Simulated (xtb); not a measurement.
Diatomic BeH, multiplicity 2 (the spin of the measured ground state).

Seven points along R, fitted to fifth degree in 1/R; most abundant isotopes. Runs in def2 and cc sets follow the lowest solution found near the PBE0 minimum.

Programs: xtb for the GFN methods.  The GFN methods have no spin term and hold the electronic entropy of 300 K.

Energies at GFN2-xTB:

```
R (Å)     E (hartree)
--------  -----------
1.260824  -1.09833887
1.294718  -1.09890155
1.325899  -1.09892995
1.361148  -1.09849120
1.396397  -1.09763514
1.437069  -1.09622022
1.484519  -1.09410283
```

Task: With a reduced mass of 0.9065 u, find the minimum, the force constant and the constants.

Result: A fifth-degree polynomial in 1/R puts the minimum at r_e = 1.3122 Å with force constant 190 N/m. Then ω_e = (1/2πc)√(k/μ) = 1884 cm⁻¹ and B_e = h/(8π²cμr_e²) = 10.80 cm⁻¹; the cubic and quartic terms give α_e = 0.51 and ω_e x_e = 36 cm⁻¹.
